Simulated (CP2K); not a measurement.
**SO2F2 (sulfuryl fluoride): HF/STO-3G**

What is the vertical electron affinity of SO2F2 (sulfuryl fluoride) at HF/STO-3G? 

The calculation is run with CP2K 2026.2.

2 further runs of the same task are left out: 2 that didn't finish.

## 1. The system as given

The species is SO2F2 (5 atoms), meant as a singlet with charge 0. SMILES: `O=S(=O)(F)F`. The coordinates come from a PBE0-D4/def2-TZVP relaxation.

Bond lengths: O1–S2 1.404 Å, S2–O3 1.404 Å, S2–F4 1.539 Å, S2–F5 1.539 Å. Angles: O1–S2–O3 124.9°, O1–S2–F4 108.1°, O1–S2–F5 108.1°, O3–S2–F4 108.1°, O3–S2–F5 108.1°, F4–S2–F5 95.6°.

## 2. A single-point energy at HF/STO-3G

molecule.xyz reads:

```xyz
5

O     -0.388200    -0.151100     1.421700
S      0.070900    -0.096900     0.095900
O      1.129600    -0.862200    -0.418700
F     -1.140900    -0.267600    -0.837400
F      0.328600     1.377800    -0.261400
```

mol.inp reads:

```
&global
  project_name mol
  run_type ENERGY
  print_level MEDIUM
&end global

&force_eval
  method QS
  &dft
    basis_set_file_name ./sto_3g.basis
    potential_file_name POTENTIAL
    &qs
      method GAPW
      eps_default 1.0E-10
    &end qs
    &mgrid
      cutoff 280
      rel_cutoff 50
      ngrids 4
    &end mgrid
    &poisson
      periodic NONE
      poisson_solver WAVELET
    &end poisson
    &scf
      scf_guess ATOMIC
      eps_scf 1.0E-07
      max_scf 150
      added_mos 5
      &diagonalization
        algorithm STANDARD
      &end diagonalization
      &mixing
        method DIRECT_P_MIXING
        alpha 0.4
      &end mixing
    &end scf
    &xc
      &xc_functional NONE
      &end xc_functional
      &hf
        fraction 1
        &screening
          eps_schwarz 1.0E-10
        &end screening
        &memory
          max_memory 1050
        &end memory
      &end hf
    &end xc
    &print
      &moments
        periodic F
        reference COM
        max_moment 1
      &end moments
      &mo ON
        energies T
        occupation_numbers T
        ndigits 6
        &each
          qs_scf 0
        &end each
        add_last NUMERIC
      &end mo
      &lowdin ON
      &end lowdin
      &hirshfeld OFF
      &end hirshfeld
    &end print
  &end dft
  &subsys
    &cell
      abc 12.3 12.3 12.3
      periodic NONE
    &end cell
    &topology
      coord_file_name molecule.xyz
      coord_file_format XYZ
      &center_coordinates
      &end center_coordinates
    &end topology
    &kind O
      basis_set STO-3G
      potential ALL
      lebedev_grid 194
      radial_grid 100
    &end kind
    &kind S
      basis_set STO-3G
      potential ALL
      lebedev_grid 194
      radial_grid 100
    &end kind
    &kind F
      basis_set STO-3G
      potential ALL
      lebedev_grid 194
      radial_grid 100
    &end kind
  &end subsys
&end force_eval
```

On the command line:

```bash
$ OMP_NUM_THREADS=1 cp2k.psmp mol.inp > mol.out
```

Log:

```text
CP2K| version string:                                       CP2K version 2026.2
[...]
 GLOBAL| Method name                                                        CP2K
[...]
 GLOBAL| Run type                                                         ENERGY
[...]
 *** WARNING in qs_environment.F:2210 :: More added MOs requested than     ***
 *** available. The full set of unoccupied MOs will be used. Use           ***
 *** 'ADDED_MOS -1' to always use all available MOs and to get rid of this ***
[...]
 DFT| Spin restricted Kohn-Sham (RKS) calculation                            RKS
 DFT| Multiplicity                                                             1
[...]
 DFT| Charge                                                                   0
[...]
 QS| Method:                                                                GAPW
[...]
 QS| Density cutoff [a.u.]:                                                140.0
[...]
 QS| Relative density cutoff [a.u.]:                                        25.0
[...]
                             - Atoms:                                          5
[...]
                             - Spherical basis functions:                     29
[...]
 Number of electrons:                                                         50
[...]
     1 P_Mix/Diag. 0.40E+00    2.7     1.23539568      -737.5426751578 -7.38E+02
[...]
    18 DIIS/Diag.  0.52E-07    1.4     0.00000004      -736.4499536662  4.55E-13
  *** SCF run converged in    18 steps ***
[...]
  Overlap energy of the core charge distribution:               0.00000516405125
  Self energy of the core charge distribution:               -526.89051195417346
  Core Hamiltonian energy:                                   -239.50548348008797
  Hartree energy:                                              78.04517351931266
  Exchange-correlation energy:                                  0.00000000000000
  Hartree-Fock Exchange energy:                               -62.62220158445729
[...]
                     Mulliken Population Analysis
 #  Atom  Element  Kind  Atomic population                           Net charge
       1     O        1          8.555568                             -0.555568
       2     S        2         14.392819                              1.607181
       3     O        1          8.555587                             -0.555587
       4     F        3          9.248018                             -0.248018
       5     F        3          9.248008                             -0.248008
 # Total charge                             50.000000                  0.000000
[...]
  Dipole moment [Debye]
    X= -0.6657226E+00 Y=  0.9098189E+00 Z= -0.9008745E+00  Total=      1.4430980
 ENERGY| Total FORCE_EVAL ( QS ) energy [hartree]           -736.449953666171041
[...]
```

Wall time 28 s (1 thread of Arm Neoverse N1, shared host); peak memory 0.72 GiB.

## 3. The doublet anion, same level

run.inp reads:

```
&GLOBAL
   PROJECT_NAME run
   RUN_TYPE ENERGY
   PRINT_LEVEL MEDIUM
&END GLOBAL

&FORCE_EVAL
   METHOD QS
   &DFT
      BASIS_SET_FILE_NAME ./sto_3g.basis
      POTENTIAL_FILE_NAME POTENTIAL
      CHARGE -1
      MULTIPLICITY 2
      UKS T
      &QS
         METHOD GAPW
         EPS_DEFAULT 1.0E-10
      &END QS
      &MGRID
         CUTOFF 280
         REL_CUTOFF 50
         NGRIDS 4
      &END MGRID
      &POISSON
         PERIODIC NONE
         POISSON_SOLVER WAVELET
      &END POISSON
      &SCF
         SCF_GUESS ATOMIC
         EPS_SCF 1.0E-06
         MAX_SCF 50
         &OT ON
            MINIMIZER DIIS
            PRECONDITIONER FULL_ALL
         &END OT
         &OUTER_SCF
            EPS_SCF 1.0E-06
            MAX_SCF 8
         &END OUTER_SCF
      &END SCF
      &XC
         &XC_FUNCTIONAL NONE
         &END XC_FUNCTIONAL
         &HF
            FRACTION 1
            &SCREENING
               EPS_SCHWARZ 1.0E-10
               SCREEN_ON_INITIAL_P F
            &END SCREENING
            &INTERACTION_POTENTIAL
               POTENTIAL_TYPE COULOMB
            &END INTERACTION_POTENTIAL
            &MEMORY
               MAX_MEMORY 1050
            &END MEMORY
         &END HF
      &END XC
      &PRINT
         &MOMENTS
            PERIODIC F
            REFERENCE COM
            MAX_MOMENT 1
         &END MOMENTS
         &MO_CUBES
            NLUMO 1
            NHOMO -1
            WRITE_CUBE F
         &END MO_CUBES
         &LOWDIN ON
         &END LOWDIN
         &HIRSHFELD OFF
         &END HIRSHFELD
      &END PRINT
   &END DFT
   &SUBSYS
      &CELL
         ABC [angstrom] 12.3 12.3 12.3
         PERIODIC NONE
      &END CELL
      &COORD
         UNIT bohr
         O     -0.7335917    -0.2855376     2.6866236
         S      0.1339816    -0.1831145     0.1812247
         O      2.1346346    -1.6293219    -0.7912283
         F     -2.1559885    -0.5056907    -1.5824567
         F      0.6209640     2.6036647    -0.4939744
      &END COORD
      &TOPOLOGY
         &CENTER_COORDINATES
         &END CENTER_COORDINATES
      &END TOPOLOGY
      &KIND O
         BASIS_SET STO-3G
         POTENTIAL ALL
         LEBEDEV_GRID 194
         RADIAL_GRID 100
      &END KIND
      &KIND S
         BASIS_SET STO-3G
         POTENTIAL ALL
         LEBEDEV_GRID 194
         RADIAL_GRID 100
      &END KIND
      &KIND F
         BASIS_SET STO-3G
         POTENTIAL ALL
         LEBEDEV_GRID 194
         RADIAL_GRID 100
      &END KIND
   &END SUBSYS
&END FORCE_EVAL
```

On the command line:

```bash
$ OMP_NUM_THREADS=1 cp2k.psmp -i run.inp > run.out 2>&1
```

Log:

```text
CP2K| version string:                                       CP2K version 2026.2
[...]
 GLOBAL| Method name                                                        CP2K
[...]
 GLOBAL| Run type                                                         ENERGY
[...]
 DFT| Spin unrestricted (spin-polarized) Kohn-Sham calculation               UKS
 DFT| Multiplicity                                                             2
[...]
 DFT| Charge                                                                  -1
[...]
 QS| Method:                                                                GAPW
[...]
 QS| Density cutoff [a.u.]:                                                140.0
[...]
 QS| Relative density cutoff [a.u.]:                                        25.0
[...]
                             - Atoms:                                          5
[...]
                             - Spherical basis functions:                     29
[...]
 Number of electrons:                                                         26
[...]
     1 OT DIIS     0.15E+00    3.0     0.29445538      -709.4604436963 -7.09E+02
[...]
    16 OT DIIS     0.15E+00    1.9     0.00000096      -736.1207233640 -4.36E-10
  *** SCF run converged in    16 steps ***
[...]
  Overlap energy of the core charge distribution:               0.00000516405338
  Self energy of the core charge distribution:               -526.89051195417346
  Core Hamiltonian energy:                                   -236.57972249821447
  Hartree energy:                                              76.04329838787000
  Exchange-correlation energy:                                  0.00000000000000
  Hartree-Fock Exchange energy:                               -63.49905963333100
[...]
                     Mulliken Population Analysis
 #  Atom  Element  Kind  Atomic population (alpha,beta) Net charge  Spin moment
       1     O        1         4.380522     4.347021    -0.727544     0.033501
       2     S        2         7.640349     7.110267     1.249384     0.530082
       3     O        1         4.380554     4.347015    -0.727570     0.033539
       4     F        3         4.929167     4.497410    -0.426577     0.431758
       5     F        3         4.669407     4.698287    -0.367694    -0.028879
 # Total charge and spin       26.000000    25.000000    -1.000000     1.000000
[...]
  Dipole moment [Debye]
    X= -0.2857506E+00 Y=  0.1842546E+01 Z= -0.9477588E+00  Total=      2.0916208
[...]
 HOMO - LUMO gap [eV] :   19.760106
 ENERGY| Total FORCE_EVAL ( QS ) energy [hartree]           -736.120723364013202
[...]
```

Wall time 2.2 min (1 thread of Arm Neoverse N1, shared host); peak memory 0.76 GiB.

## 4. What came out

Level: HF/STO-3G.

| quantity | value |
| --- | --- |
| singlet SO2F2: total energy | -736.44995 Eh |
| singlet SO2F2: dipole moment | 1.44 D |
| singlet SO2F2: HOMO energy | -9.67 eV |
| singlet SO2F2: LUMO energy | 9.44 eV |
| singlet SO2F2: HOMO–LUMO gap | 19.12 eV |
| doublet anion: total energy | -736.12072 Eh |
| doublet anion: HOMO energy (highest over α and β) | 8.43 eV |
| doublet anion: LUMO energy (lowest over α and β) | 19.61 eV |
| doublet anion: ⟨S²⟩ | 0.768 |
| vertical electron affinity (to the doublet anion) | -8.959 eV |

**Reading.** The anion lies 8.96 eV (207 kcal/mol) above the neutral: the electron isn't bound at this level, and such a value depends on the basis. Without diffuse functions anions come out too high. Hartree–Fock misses the correlation that binds many anions. In a minimal basis such a difference can be off by several eV, whatever the method. The HOMO (doublet anion) lies at positive energy, 8.43 eV: the electron is unbound at this level or held by a compact basis; values depend on the basis.
